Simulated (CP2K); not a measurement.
# MNDOD run of C4H5FO (SMILES FC1C=CCO1)

What is the energy difference between two shapes of C4H5FO at MNDOD? 

The calculation is run with CP2K 2026.2.

3 further runs of the same task are left out: 3 set aside as unsound or not needed.

## Step 1: The system as given

C4H5FO has 11 atoms, charge 0, and is taken as a singlet. SMILES: `FC1C=CCO1`. Geometry: a rough force-field guess. This is one conformer, not always the lowest.

Bond lengths: F1–C2 1.309 Å, C2–C3 1.472 Å, C3–C4 1.367 Å, C4–C5 1.464 Å, C2–O6 1.452 Å, C5–O6 1.410 Å, C2–H7 1.108 Å, C3–H8 1.049 Å, C4–H9 1.134 Å, C5–H10 1.106 Å, C5–H11 1.102 Å. Some angles: F1–C2–C3 110.6°, F1–C2–O6 108.8°, C3–C2–O6 105.9°, C2–C3–C4 108.7°, C3–C4–C5 108.7°, C4–C5–O6 107.1°, C2–O6–C5 107.9°, F1–C2–H7 108.7°, C3–C2–H7 113.9°, O6–C2–H7 108.7°.

## Step 2: Energy and forces at MNDOD

Input file gas.inp:

```
&GLOBAL
  PROJECT_NAME gas
  RUN_TYPE ENERGY_FORCE
  PRINT_LEVEL MEDIUM
&END GLOBAL

&FORCE_EVAL
  METHOD QUICKSTEP
  &DFT
    ! Quickstep
    &QS
      METHOD MNDOD
      EPS_DEFAULT 1.0E-10
      &SE
        &COULOMB
          CUTOFF [angstrom] 50
          RC_RANGE [angstrom] 0
        &END COULOMB
        &EXCHANGE
          CUTOFF [angstrom] 50
          RC_RANGE [angstrom] 0
        &END EXCHANGE
      &END SE
    &END QS
    &POISSON
      PERIODIC NONE
      POISSON_SOLVER ANALYTIC
    &END POISSON
    &SCF
      SCF_GUESS ATOMIC
      EPS_SCF 1.0E-07
      MAX_SCF 150
      ADDED_MOS 4
      &DIAGONALIZATION
        ALGORITHM STANDARD
      &END DIAGONALIZATION
      &MIXING
        METHOD DIRECT_P_MIXING
        ALPHA 0.4
      &END MIXING
    &END SCF
    ! extra output
    &PRINT
      &MOMENTS
        PERIODIC F
        REFERENCE COM
        MAX_MOMENT 1
      &END MOMENTS
      &MO ON
        ENERGIES T
        OCCUPATION_NUMBERS T
        NDIGITS 6
        &EACH
          QS_SCF 0
        &END EACH
        ADD_LAST NUMERIC
      &END MO
      &HIRSHFELD OFF
      &END HIRSHFELD
    &END PRINT
  &END DFT
  &SUBSYS
    ! box in angstrom
    &CELL
      ABC 18.5 19.7 19.7
      PERIODIC NONE
    &END CELL
    &COORD
      F      7.998950     8.677950     7.993250
      C      9.112250     8.833250     8.663550
      C      8.848850     8.825950    10.111450
      C      9.197450    10.043350    10.626750
      C      9.535150    10.940950     9.521250
      O      9.660550    10.144350     8.365150
      H      9.835850     8.061550     8.334950
      H      8.580450     7.977950    10.666950
      H      9.018150    10.338050    11.706750
      H     10.501050    11.420150     9.766250
      H      8.771550    11.722050     9.376550
    &END COORD
  &END SUBSYS
  &PRINT
    &FORCES ON
    &END FORCES
  &END PRINT
&END FORCE_EVAL
```

Command:

```
OMP_NUM_THREADS=1 cp2k.psmp gas.inp > gas.out
```

What it wrote:

```text
CP2K| version string:                                       CP2K version 2026.2
[...]
 GLOBAL| Method name                                                        CP2K
[...]
 GLOBAL| Run type                                                   ENERGY_FORCE
[...]
                             - Atoms:                                         11
[...]
                             - Spherical basis functions:                     29
[...]
 Number of electrons:                                                         34
[...]
     1 P_Mix/Diag. 0.40E+00    0.0     0.82712100       -41.5505517076 -4.16E+01
[...]
    20 DIIS/Diag.  0.71E-07    0.0     0.00000007       -50.8296856919  8.53E-14
  *** SCF run converged in    20 steps ***
  Core-core repulsion energy [eV]:                           3112.29260866532150
  Core Hamiltonian energy [eV]:                             -2242.72185427289696
  Two-electron integral energy [eV]:                        -4505.43368612363338
  Electronic energy [eV]:                                   -4495.43869733471365
  Total energy [eV]:                                        -1383.14608866939193
  Atomic reference energy [eV]:                              1380.42670798966196
  Heat of formation [kcal/mol]:                               -62.71041320659082
[...]
 SE_DIPOLE| Moment [Debye]         -0.74985010       0.12829556      -2.75103427
 SE_DIPOLE| Derivative [a.u.]       0.00000000       0.00000000       0.00000000
 ENERGY| Total FORCE_EVAL ( QS ) energy [hartree]            -50.829685691863077
 FORCES| Atomic forces [hartree/bohr]
 FORCES|   Atom     x               y               z               |f|
 FORCES|      1 -5.80668744E-02 -2.83085977E-03 -4.97679638E-02   7.65285952E-02
 FORCES|      2  4.66386668E-02  1.86650342E-02 -2.33545608E-02   5.53984138E-02
 FORCES|      3  2.72648314E-02  3.21827946E-02  6.14486603E-02   7.45321484E-02
 FORCES|      4 -4.93151281E-02 -3.57646250E-02  6.06801245E-02   8.59835320E-02
 FORCES|      5  2.40419555E-02  2.65455724E-02 -1.52573469E-02   3.89290338E-02
 FORCES|      6 -1.26543856E-02 -2.11350041E-02 -2.62952429E-04   2.46351581E-02
 FORCES|      7  1.69544951E-02 -1.02189558E-02 -3.39967318E-03   2.00858095E-02
 FORCES|      8 -1.22541264E-02 -2.48173835E-02  1.26228879E-02   3.04204444E-02
 FORCES|      9  1.38453228E-02 -5.17931436E-03 -3.40220618E-02   3.70947294E-02
 FORCES|     10  1.11323684E-02  1.06761329E-02 -5.73773936E-03   1.64569466E-02
 FORCES|     11 -7.58712541E-03  1.18766084E-02 -2.94937444E-03   1.43985107E-02
 FORCES| Sum     2.70616862E-16  3.05311332E-16  1.92901251E-15
 FORCES| Total atomic force                                       1.97168399E-15
[...]
```

Wall time 0.26 s (1 thread of Arm Neoverse V1, shared host).

## Step 3: The distorted shape at the same level

Input file qs.inp:

```
&FORCE_EVAL
 METHOD QS
 &DFT
  &QS
   METHOD MNDOD
   EPS_DEFAULT 1.0E-10
   &SE
    &COULOMB
     CUTOFF [angstrom] 50
     RC_RANGE [angstrom] 0
    &END COULOMB
    &EXCHANGE
     CUTOFF [angstrom] 50
     RC_RANGE [angstrom] 0
    &END EXCHANGE
   &END SE
  &END QS
  &POISSON
   PERIODIC NONE
   POISSON_SOLVER ANALYTIC
  &END POISSON
  &SCF
   SCF_GUESS ATOMIC
   EPS_SCF 1.0E-07
   MAX_SCF 150
   ADDED_MOS 4
   &DIAGONALIZATION
    ALGORITHM STANDARD
   &END DIAGONALIZATION
   &MIXING
    METHOD DIRECT_P_MIXING
    ALPHA 0.4
   &END MIXING
  &END SCF
  &PRINT
   &MOMENTS
    PERIODIC F
    REFERENCE COM
    MAX_MOMENT 1
   &END MOMENTS
   &MO ON
    ENERGIES T
    OCCUPATION_NUMBERS T
    NDIGITS 6
    &EACH
     QS_SCF 0
    &END EACH
    ADD_LAST NUMERIC
   &END MO
   &HIRSHFELD OFF
   &END HIRSHFELD
  &END PRINT
 &END DFT
 &SUBSYS
  &CELL
   ABC 18.4 19.9 19.6
   PERIODIC NONE
  &END CELL
  &COORD
   F      7.981305     8.744747     8.006209
   C      9.136000     8.975188     8.631958
   C      8.774176     8.995802     9.986711
   C      9.177708    10.186122    10.527743
   C      9.521172    11.062261     9.463909
   O      9.588328    10.263527     8.410608
   H      9.755548     8.110565     8.274317
   H      8.534535     7.985374    10.636541
   H      9.000584    10.465286    11.593791
   H     10.418694    11.509881     9.662770
   H      8.720094    11.914626     9.376520
  &END COORD
 &END SUBSYS
 &PRINT
  &FORCES ON
  &END FORCES
 &END PRINT
&END FORCE_EVAL

&GLOBAL
 PROJECT qs
 RUN_TYPE ENERGY_FORCE
 PRINT_LEVEL MEDIUM
&END GLOBAL
```

Command:

```
OMP_NUM_THREADS=1 cp2k.psmp qs.inp > qs.out
```

What it wrote:

```text
CP2K| version string:                                       CP2K version 2026.2
[...]
 GLOBAL| Method name                                                        CP2K
[...]
 GLOBAL| Run type                                                   ENERGY_FORCE
[...]
                             - Atoms:                                         11
[...]
                             - Spherical basis functions:                     29
[...]
 Number of electrons:                                                         34
[...]
     1 P_Mix/Diag. 0.40E+00    0.0     0.78257110       -41.3881070032 -4.14E+01
[...]
    18 DIIS/Diag.  0.73E-07    0.0     0.00000005       -50.7596641517 -8.53E-14
  *** SCF run converged in    18 steps ***
  Core-core repulsion energy [eV]:                           3164.12641151411708
  Core Hamiltonian energy [eV]:                             -2246.86063499232478
  Two-electron integral energy [eV]:                        -4597.01296436444591
  Electronic energy [eV]:                                   -4545.36711717454818
  Total energy [eV]:                                        -1381.24070566043088
  Atomic reference energy [eV]:                              1380.42670798966196
  Heat of formation [kcal/mol]:                               -18.77123370906350
[...]
 SE_DIPOLE| Moment [Debye]         -1.22431834       0.14284792      -2.54078187
 SE_DIPOLE| Derivative [a.u.]       0.00000000       0.00000000       0.00000000
 ENERGY| Total FORCE_EVAL ( QS ) energy [hartree]            -50.759664151650099
 FORCES| Atomic forces [hartree/bohr]
 FORCES|   Atom     x               y               z               |f|
 FORCES|      1 -5.18930150E-02  5.35850061E-03 -6.49312903E-02   8.32926827E-02
 FORCES|      2 -6.42975674E-03 -5.38641305E-02 -7.33492161E-02   9.12293474E-02
 FORCES|      3  1.34911966E-02 -7.38278488E-02  2.12003557E-01   2.24895691E-01
 FORCES|      4 -7.25411498E-02 -5.97759736E-02  1.12756536E-01   1.46797213E-01
 FORCES|      5 -5.66394603E-02  1.01029632E-01  2.90145460E-02   1.19402089E-01
 FORCES|      6  3.18227505E-02 -2.38859786E-02 -1.56749771E-01   1.61721112E-01
 FORCES|      7  2.98524599E-02  7.45956684E-03  5.52897311E-04   3.07753180E-02
 FORCES|      8  6.37560643E-03  6.88204436E-02 -4.34453872E-02   8.16357978E-02
 FORCES|      9  1.09978186E-02 -3.09536905E-03 -2.05451161E-02   2.35081926E-02
 FORCES|     10  7.78974839E-02  4.85618926E-02  9.53497531E-03   9.22886297E-02
 FORCES|     11  1.70660658E-02 -1.67807349E-02 -4.84173122E-03   2.44189686E-02
 FORCES| Sum    -1.27675648E-15  8.04911693E-16 -7.42461648E-16
 FORCES| Total atomic force                                       1.68203426E-15
[...]
```

Run time: 0.26 s. Hardware: 1 thread of Arm Neoverse V1, shared host.

## Step 4: What came out

Level: MNDOD.

```
                                                  quantity           value
                                 first shape: total energy    -50.82969 Eh
                                first shape: dipole moment          2.85 D
                                  first shape: HOMO energy       -10.52 eV
                                  first shape: LUMO energy         0.00 eV
                                first shape: HOMO–LUMO gap        10.53 eV
    first shape: heat of formation at this unrelaxed shape  -62.7 kcal/mol
                     first shape: largest force on an atom      4.421 eV/Å
                             distorted shape: total energy    -50.75966 Eh
                            distorted shape: dipole moment          2.82 D
                              distorted shape: HOMO energy       -10.44 eV
                              distorted shape: LUMO energy        -0.09 eV
                            distorted shape: HOMO–LUMO gap        10.35 eV
distorted shape: heat of formation at this unrelaxed shape  -18.8 kcal/mol
                 distorted shape: largest force on an atom     11.565 eV/Å
                    energy change with the atoms displaced        1.905 eV
```

In words: With the atoms displaced the energy rises by 1.91 eV (184 kJ/mol). The first shape isn't relaxed at this level, so the change isn't measured from a minimum. The largest force (first shape) is 4.42 eV/Å: the shape isn't a stationary point for this species at this level.
